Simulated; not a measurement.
# Molecular dynamics of BH$_{3}$O

Input:

```yaml
crystal:
  periodic: [false, false, false]
  atoms:
    - { symbol: B, position_ang: [0.042079, -0.091, -0.008733] }
    - { symbol: H, position_ang: [0.043701, 0.01547, 1.179555] }
    - { symbol: H, position_ang: [1.027387, -0.031434, -0.686545] }
    - { symbol: O, position_ang: [-1.085229, -0.279048, -0.744645] }
    - { symbol: H, position_ang: [-1.900472, -0.272149, -0.259139] }
basis:
  gaussian: { orbitals: def2-SVP }
hamiltonian:
  xc: pbe0
md:
  timestep: 0.25
  n_steps: 250
  ensemble: nvt_langevin
  temperature: 500.0
  initial_velocities: maxwell_boltzmann
  seed: 874470
  friction: 0.01
```

Run as:

```bash
$ dft run input.yaml --threads 1 --pin off --max-ram 2048MiB --backend cpu --events-out ev --progress --plain --runs-dir out
```

It goes on from the last frame of an earlier run, with new velocities.

Output, in part (one step line in 5, the closing report, with atoms numbered from 0):

```
md step     0: t =     0.00 fs  T =   400.0 K  F+E_penalty+E_count = -2767.54823103 eV  E_kin = 0.258520 eV  (20 SCF iters)
md step     5: t =     1.25 fs  T =   373.9 K  F+E_penalty+E_count = -2767.52536005 eV  E_kin = 0.241663 eV  (19 SCF iters)
md step    10: t =     2.50 fs  T =   381.9 K  F+E_penalty+E_count = -2767.54072840 eV  E_kin = 0.246813 eV  (20 SCF iters)
md step    15: t =     3.75 fs  T =   345.1 K  F+E_penalty+E_count = -2767.54065877 eV  E_kin = 0.223060 eV  (20 SCF iters)
md step    20: t =     5.00 fs  T =   276.5 K  F+E_penalty+E_count = -2767.50046882 eV  E_kin = 0.178691 eV  (20 SCF iters)
md step    25: t =     6.25 fs  T =   294.6 K  F+E_penalty+E_count = -2767.47255188 eV  E_kin = 0.190409 eV  (17 SCF iters)
md step    30: t =     7.50 fs  T =   314.8 K  F+E_penalty+E_count = -2767.49578442 eV  E_kin = 0.203438 eV  (20 SCF iters)
md step    35: t =     8.75 fs  T =   335.2 K  F+E_penalty+E_count = -2767.52329172 eV  E_kin = 0.216633 eV  (21 SCF iters)
md step    40: t =    10.00 fs  T =   394.0 K  F+E_penalty+E_count = -2767.52628212 eV  E_kin = 0.254672 eV  (20 SCF iters)
md step    45: t =    11.25 fs  T =   328.9 K  F+E_penalty+E_count = -2767.53229981 eV  E_kin = 0.212580 eV  (21 SCF iters)
md step    50: t =    12.50 fs  T =   326.9 K  F+E_penalty+E_count = -2767.53368176 eV  E_kin = 0.211266 eV  (21 SCF iters)
md step    55: t =    13.75 fs  T =   321.4 K  F+E_penalty+E_count = -2767.52122984 eV  E_kin = 0.207745 eV  (20 SCF iters)
md step    60: t =    15.00 fs  T =   317.5 K  F+E_penalty+E_count = -2767.52692990 eV  E_kin = 0.205187 eV  (20 SCF iters)
md step    65: t =    16.25 fs  T =   343.8 K  F+E_penalty+E_count = -2767.53631101 eV  E_kin = 0.222185 eV  (20 SCF iters)
md step    70: t =    17.50 fs  T =   303.7 K  F+E_penalty+E_count = -2767.52946338 eV  E_kin = 0.196287 eV  (20 SCF iters)
md step    75: t =    18.75 fs  T =   301.0 K  F+E_penalty+E_count = -2767.51363351 eV  E_kin = 0.194559 eV  (20 SCF iters)
md step    80: t =    20.00 fs  T =   272.8 K  F+E_penalty+E_count = -2767.50522330 eV  E_kin = 0.176283 eV  (20 SCF iters)
md step    85: t =    21.25 fs  T =   224.4 K  F+E_penalty+E_count = -2767.50729266 eV  E_kin = 0.145009 eV  (20 SCF iters)
md step    90: t =    22.50 fs  T =   260.6 K  F+E_penalty+E_count = -2767.50575231 eV  E_kin = 0.168395 eV  (20 SCF iters)
md step    95: t =    23.75 fs  T =   254.1 K  F+E_penalty+E_count = -2767.50986143 eV  E_kin = 0.164208 eV  (20 SCF iters)
md step   100: t =    25.00 fs  T =   267.3 K  F+E_penalty+E_count = -2767.52127810 eV  E_kin = 0.172750 eV  (20 SCF iters)
md step   105: t =    26.25 fs  T =   249.4 K  F+E_penalty+E_count = -2767.53351364 eV  E_kin = 0.161199 eV  (19 SCF iters)
md step   110: t =    27.50 fs  T =   236.0 K  F+E_penalty+E_count = -2767.54221003 eV  E_kin = 0.152543 eV  (20 SCF iters)
md step   115: t =    28.75 fs  T =   210.0 K  F+E_penalty+E_count = -2767.54442097 eV  E_kin = 0.135719 eV  (20 SCF iters)
md step   120: t =    30.00 fs  T =   273.9 K  F+E_penalty+E_count = -2767.54591813 eV  E_kin = 0.177014 eV  (20 SCF iters)
md step   125: t =    31.25 fs  T =   277.8 K  F+E_penalty+E_count = -2767.53300206 eV  E_kin = 0.179522 eV  (20 SCF iters)
md step   130: t =    32.50 fs  T =   238.2 K  F+E_penalty+E_count = -2767.51429692 eV  E_kin = 0.153920 eV  (20 SCF iters)
md step   135: t =    33.75 fs  T =   247.9 K  F+E_penalty+E_count = -2767.51504229 eV  E_kin = 0.160240 eV  (20 SCF iters)
md step   140: t =    35.00 fs  T =   303.0 K  F+E_penalty+E_count = -2767.52276043 eV  E_kin = 0.195820 eV  (20 SCF iters)
md step   145: t =    36.25 fs  T =   307.0 K  F+E_penalty+E_count = -2767.51665660 eV  E_kin = 0.198421 eV  (20 SCF iters)
md step   150: t =    37.50 fs  T =   269.4 K  F+E_penalty+E_count = -2767.49744239 eV  E_kin = 0.174084 eV  (19 SCF iters)
md step   155: t =    38.75 fs  T =   260.6 K  F+E_penalty+E_count = -2767.48874469 eV  E_kin = 0.168398 eV  (19 SCF iters)
md step   160: t =    40.00 fs  T =   255.0 K  F+E_penalty+E_count = -2767.49642998 eV  E_kin = 0.164785 eV  (20 SCF iters)
md step   165: t =    41.25 fs  T =   257.1 K  F+E_penalty+E_count = -2767.50297902 eV  E_kin = 0.166172 eV  (20 SCF iters)
md step   170: t =    42.50 fs  T =   272.0 K  F+E_penalty+E_count = -2767.51388160 eV  E_kin = 0.175777 eV  (20 SCF iters)
md step   175: t =    43.75 fs  T =   286.0 K  F+E_penalty+E_count = -2767.50889343 eV  E_kin = 0.184811 eV  (19 SCF iters)
md step   180: t =    45.00 fs  T =   257.7 K  F+E_penalty+E_count = -2767.50080984 eV  E_kin = 0.166577 eV  (20 SCF iters)
md step   185: t =    46.25 fs  T =   290.0 K  F+E_penalty+E_count = -2767.52608213 eV  E_kin = 0.187405 eV  (20 SCF iters)
md step   190: t =    47.50 fs  T =   301.8 K  F+E_penalty+E_count = -2767.55457517 eV  E_kin = 0.195051 eV  (20 SCF iters)
md step   195: t =    48.75 fs  T =   360.5 K  F+E_penalty+E_count = -2767.56355621 eV  E_kin = 0.232998 eV  (20 SCF iters)
md step   200: t =    50.00 fs  T =   333.4 K  F+E_penalty+E_count = -2767.56176286 eV  E_kin = 0.215456 eV  (20 SCF iters)
md step   205: t =    51.25 fs  T =   304.0 K  F+E_penalty+E_count = -2767.55809213 eV  E_kin = 0.196487 eV  (20 SCF iters)
md step   210: t =    52.50 fs  T =   326.5 K  F+E_penalty+E_count = -2767.55367033 eV  E_kin = 0.211002 eV  (20 SCF iters)
md step   215: t =    53.75 fs  T =   296.3 K  F+E_penalty+E_count = -2767.54895817 eV  E_kin = 0.191515 eV  (21 SCF iters)
md step   220: t =    55.00 fs  T =   327.4 K  F+E_penalty+E_count = -2767.54555414 eV  E_kin = 0.211631 eV  (20 SCF iters)
md step   225: t =    56.25 fs  T =   341.8 K  F+E_penalty+E_count = -2767.54088376 eV  E_kin = 0.220902 eV  (20 SCF iters)
md step   230: t =    57.50 fs  T =   325.9 K  F+E_penalty+E_count = -2767.53533436 eV  E_kin = 0.210622 eV  (20 SCF iters)
md step   235: t =    58.75 fs  T =   352.4 K  F+E_penalty+E_count = -2767.53299256 eV  E_kin = 0.227752 eV  (20 SCF iters)
md step   240: t =    60.00 fs  T =   402.6 K  F+E_penalty+E_count = -2767.54222064 eV  E_kin = 0.260224 eV  (20 SCF iters)
md step   245: t =    61.25 fs  T =   450.2 K  F+E_penalty+E_count = -2767.54433821 eV  E_kin = 0.290991 eV  (20 SCF iters)
md step   250: t =    62.50 fs  T =   447.0 K  F+E_penalty+E_count = -2767.54337424 eV  E_kin = 0.288867 eV  (21 SCF iters)
Total energy: -2767.54339357 eV, -101.7053438054 hartree
Atom 0 at     0.154836    -0.330127    -0.218689 Å, force    -0.272036     0.319911     0.039895 eV/Å
Atom 1 at     0.524850    -1.480147    -0.067505 Å, force    -0.190171     0.055817    -0.050884 eV/Å
Atom 2 at     0.849230     0.611091     0.055094 Å, force     0.295404     0.059807    -0.070130 eV/Å
Atom 3 at    -1.079568     0.005848    -0.661286 Å, force     0.863184     0.402103     0.410612 eV/Å
Atom 4 at    -1.648392    -0.745889    -0.720830 Å, force    -0.696382    -0.837639    -0.329493 eV/Å
Dipole moment:    -0.215345    -0.286633    -0.032199 e Å
```

The run went to its last step. The mean temperature of the second half is 38 % below the set value. A run of 0.062 ps of so small a system gives no equilibrium averages.

The same pairs are bonded in the first frame and the last. Pairs count as bonded within 1.25 times the sum of covalent radii (0.12 Å more for H–H).

Last frame:

```xyz
5
Properties=species:S:1:pos:R:3
B 0.155 -0.330 -0.219
H 0.525 -1.480 -0.068
H 0.849 0.611 0.055
O -1.080 0.006 -0.661
H -1.648 -0.746 -0.721
```

Time of the run: 2.6 min on 1 thread of Arm Neoverse V1, with other jobs on the host, peak memory 0.08 GiB.
